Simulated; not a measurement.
A set of related cells and their lattice constants.

Cell A: NbRu (CsCl type, Pm-3m), 2 atoms in the cell; this is a cell from a database of computed structures that this text hasn't matched to a measured one; spin state with PBE: run without spin, k-point mesh 16×16×16 on the run's own vectors.
```xyz
2
Lattice="3.1749 0.0000 0.0000 0.0000 3.1749 0.0000 0.0000 0.0000 3.1749" Properties=species:S:1:pos:R:3 pbc="T T T"
Nb     0.0000     0.0000     0.0000
Ru     1.5875     1.5875     1.5875
```

Cell B: NbRu (P4/mmm), 2 atoms in the cell; this is a cell from a database of computed structures that this text hasn't matched to a measured one; spin state with PBE: run without spin, k-point mesh 16×16×14 on the run's own vectors.
```
NbRu
1.0
    3.05942     0.00000     0.00000
    0.00000     3.05942     0.00000
    0.00000     0.00000     3.41786
Nb Ru
1 1
Cartesian
  0.00000   0.00000   0.00000
  1.52971   1.52971   1.70893
```

Plane-wave PAW calculations with the program, its default PAW set. Each column's cells are at rest at that level. Cells are local rest points, mostly with their start's symmetry. The meshes named are those of the closing points. Distinct lengths of the conventional cell; for sheets those of the run's cell.

Values (Å):

| system | PBE | r2SCAN (own geometry) |
|---|---|---|
| A | 3.175 | 3.160 |
| B | 3.059, 3.418 | 3.051, 3.391 |

With PBE the first length of A exceeds that of B by 0.116 Å. With r2SCAN (own geometry) the first length of A exceeds that of B by 0.109 Å.
